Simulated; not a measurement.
A run for the program: R-CCSD(T)/aug-cc-pV(D+d)Z on H2S (SMILES S) with ghost functions, monomers drawn apart or pushed together. Files ending in .json are basis or fitting sets from the Basis Set Exchange.

Input:
```yaml
crystal:
  periodic: [false, false, false]
  atoms:
    - {symbol: S, position_ang: [0.13274163, 0.52602729, 4.94105052]}
    - {symbol: H, position_ang: [-0.99842662, -0.19827119, 4.91821804]}
    - {symbol: H, position_ang: [0.90275928, -0.56539318, 5.08439613]}
basis:
  gaussian:
    orbitals: aug-cc-pV_D+d_Z.json
    ghost_atoms:
      - {symbol: Cl, position_ang: [0.55359150, 0.18615865, -0.62661449]}
      - {symbol: H, position_ang: [0.47257478, 0.34888677, 0.66053861]}
magnetization: {spin_polarized: false}
correlation: {method: ccsd_t, electrons: outside_noble_gas}
scf: {lower_state_search: off}
```

Task: Predict the final total energy.

Result: -398.8880 hartree (reference determinant -398.7022, T1 diagnostic 0.010).
